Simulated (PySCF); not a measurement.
# A workflow on CH8BN (SMILES [BH3-][NH2+]C), part 4 of 4

PySCF 2.14.0. The steps go on from the part before.

### 8 Summary of results

What follows sums up all 4 parts.

| quantity | value |
| --- | --- |
| run 1, HF/6-31G: total energy at the end | -121.63584 Eh |
| run 1, HF/6-31G: dipole moment | 5.55 D |
| run 1, HF/6-31G: HOMO energy | -11.04 eV |
| run 1, HF/6-31G: LUMO energy | 4.97 eV |
| run 1, HF/6-31G: HOMO–LUMO gap | 16.01 eV |
| run 2, HF/6-31G: lowest harmonic wavenumber | 181i cm⁻¹ (imaginary) |
| run 2, HF/6-31G: highest harmonic wavenumber | 3811 cm⁻¹ |
| run 3, HF/6-31G: energy at the saddle point | -121.63584 Eh |
| run 4, HF/6-31G: total energy | -121.63747 Eh |
| run 4, HF/6-31G: dipole moment | 5.78 D |
| run 4, HF/6-31G: HOMO energy | -10.90 eV |
| run 4, HF/6-31G: LUMO energy | 4.85 eV |
| run 4, HF/6-31G: HOMO–LUMO gap | 15.75 eV |
| run 5, CCSD(T)/cc-pVDZ: total energy | -122.14994 Eh |
| run 5, CCSD(T)/cc-pVDZ: dipole moment (Hartree–Fock density) | 5.40 D |
| run 5, CCSD(T)/cc-pVDZ: HOMO energy (Hartree–Fock orbitals) | -11.16 eV |
| run 5, CCSD(T)/cc-pVDZ: LUMO energy (Hartree–Fock orbitals) | 4.08 eV |
| run 5, CCSD(T)/cc-pVDZ: HOMO–LUMO gap (Hartree–Fock orbitals) | 15.24 eV |
| run 5, CCSD(T)/cc-pVDZ: correlation energy (3 core orbitals frozen) | -500.1 mEh |
| run 5, CCSD(T)/cc-pVDZ: (T) correction | -12.08 mEh |
| run 5, CCSD(T)/cc-pVDZ: T1 diagnostic | 0.008 |
| run 6, CCSD(T)/cc-pVDZ: total energy | -122.15607 Eh |
| run 6, CCSD(T)/cc-pVDZ: dipole moment (Hartree–Fock density) | 5.62 D |
| run 6, CCSD(T)/cc-pVDZ: HOMO energy (Hartree–Fock orbitals) | -11.03 eV |
| run 6, CCSD(T)/cc-pVDZ: LUMO energy (Hartree–Fock orbitals) | 3.96 eV |
| run 6, CCSD(T)/cc-pVDZ: HOMO–LUMO gap (Hartree–Fock orbitals) | 14.99 eV |

What this shows: 1 mode is imaginary (lowest 181i cm⁻¹): a first-order saddle point. Mulliken charges (run 2, HF/6-31G) run from -0.90 on N2 to +0.39 on H7. Mulliken charges (run 4, HF/6-31G) run from -0.87 on N2 to +0.39 on H7; they depend strongly on the basis. The triples (run 5, CCSD(T)/cc-pVDZ) make up 2.4 % of the correlation energy. The triples (run 6, CCSD(T)/cc-pVDZ) make up 2.4 % of the correlation energy.

Timing: 6 timed runs behind this (inputs of 11 atoms) needed 0.82 to 47 s of wall time each (median 26 s), on one thread of Arm Neoverse V1. The hosts were shared with other jobs.
